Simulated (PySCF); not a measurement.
These 2 structures share the formula [C4H5O2]- (charge -1). Theory: PySCF 2.14.0, PBE0-D3(BJ)/def2-SVP geometry optimisation, gas phase. One conformer each; no zero-point energy, no entropy. No frequencies were run at this level. Point groups hold within 0.08 Å.

Question: Rank from lowest to highest electronic energy at this level (kcal/mol).
A. `[O:1]=[C:2]([O-:3])[CH:4]1[CH2:5][CH2:6]1` (charge -1) with O1–C2–C4–C5 36°
B. `C/C=C\C(=O)[O-]`

Answer: B (0.0), A (1.6).

As drawn, the higher has a three-membered ring, which the lower lacks. Neighbours under 5.0 kcal/mol apart (C/C=C\C(=O)[O-] and O=C([O-])C1CC1) can change places with a better method, another conformer or zero-point energy.

```tsv
SMILES	E (Eh)	E rel (kcal/mol)	dipole about centre of mass (D)	point group	A, B, C (MHz)
C/C=C\C(=O)[O-]	-305.34455	0.0	5.15	near Cs	8046, 2553, 1964
O=C([O-])C1CC1	-305.34200	1.6	5.10	–	7709, 2860, 2492
```

Q: How do the relative energies change in single points at PBE0/pcSseg-1 (no added dispersion term) on the same geometries?

A: 
```json
{"SMILES": "C/C=C\\C(=O)[O-]", "PBE0-D3(BJ)/def2-SVP (kcal/mol)": "0.0", "PBE0/pcSseg-1 (kcal/mol)": "0.0", "shift": "0.0"}
{"SMILES": "O=C([O-])C1CC1", "PBE0-D3(BJ)/def2-SVP (kcal/mol)": "1.6", "PBE0/pcSseg-1 (kcal/mol)": "2.9", "shift": "+1.3"}
```

Each column counts from its own lowest isomer. The order is unchanged; the largest shift is 1.3 kcal/mol.

Wall time of the runs with 11 atoms in the input: PBE0/pcSseg-1 NMR shielding (2 runs), 12 to 18 s each; PBE0-D3(BJ)/def2-SVP geometry optimisation (2 runs), 52 to 73 s each. They ran on one thread of Arm Neoverse N1 (where recorded). Each time covers all that its run computed. Some hosts were shared with other jobs, which can slow a run.
